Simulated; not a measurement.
Basis-set extrapolation for C$_{3}$H$_{7}$FO$_{2}$ (`CCOC(O)F`) (PBE0-D4/def2-TZVP geometry, frozen core, the Gaussian-basis code of the program). Multiplicity 1, RHF reference.

```csv
,def2-TZVPP,def2-QZVPP
HF,-367.001884,-367.018527
MP2 correlation,-1.238244,-1.334206
CCSD(T) correlation,-1.317767,not run
```

Energies in hartree. Use E(X) = E(∞) + A·exp(−7.88·√X) for Hartree–Fock and E(X) = E(∞) + B·X^(−2.97) for correlation, with X = 3 and 4, and add CCSD(T) minus MP2 of the smaller set to the MP2 limit.

Q: What is the CCSD(T) energy at the basis-set limit?

A: HF limit: -367.018527 + (-0.016643) × 0.13774 = -367.02082. MP2 limit: -1.334206 + (-0.095962) × 0.74074 = -1.40529. Higher-order term: -1.317767 − (-1.238244) = -0.07952. Total: -368.50563 hartree, 488.3 kJ/mol below CCSD(T)/def2-TZVPP.

Wall time of a run on this molecule: PBE0-D4/def2-TZVP relaxation, 6 s. It ran on one NVIDIA H100 GPU, with 2 threads of AMD EPYC 7R13. Shared host and GPU; development build.
